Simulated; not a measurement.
Reaction: C2H6N (SMILES C[CH]N, doublet) → C2H6N (SMILES C[N]C, doublet)
Each species at its own B3LYP-D3(BJ)/def2-TZVP minimum, one conformer.

Total energies in hartree. UHF or UKS for unpaired electrons; spin-orbit terms are left out. Cores are frozen in correlated methods. No relativity.

```tsv
species	HF/cc-pVTZ	CCSD(T)/cc-pVTZ	HF/cc-pVQZ	CCSD(T)/cc-pVQZ	CCSD(T)/cc-pVDZ	CCSDT(Q)/cc-pVDZ
1: C2H6N (SMILES C[CH]N, doublet)	-133.68308	-134.28200	-133.69307	-134.32395	-134.13481	-134.13648
2: C2H6N (SMILES C[N]C, doublet)	-133.67737	-134.26673	-133.68681	-134.30731	-134.12407	-134.12576
```

Q: Work out the isomerisation energy (enthalpy at 298 K, B3LYP-D3(BJ) rigid-rotor harmonic-oscillator terms) in kcal/mol: take Hartree-Fock from cc-pVQZ, extrapolate the CCSD(T) correlation energy as X^-3 (X = 3, 4), and add CCSDT(Q) - CCSD(T) in cc-pVDZ. The further terms named in the bracket sum to -0.00139 hartree. 1 hartree = 627.51 kcal/mol.

A: 
Species 1: correlation (64·(-0.63088) - 27·(-0.59892))/37 = -0.65420; step -0.00167; E1 = -133.69307 + (-0.65420) + (-0.00167) = -134.34894
Species 2: correlation (64·(-0.62050) - 27·(-0.58936))/37 = -0.64322; step -0.00169; E2 = -133.68681 + (-0.64322) + (-0.00169) = -134.33172
-1·E1 +1·E2 -0.00139 = 0.01583 hartree = 9.9 kcal/mol.
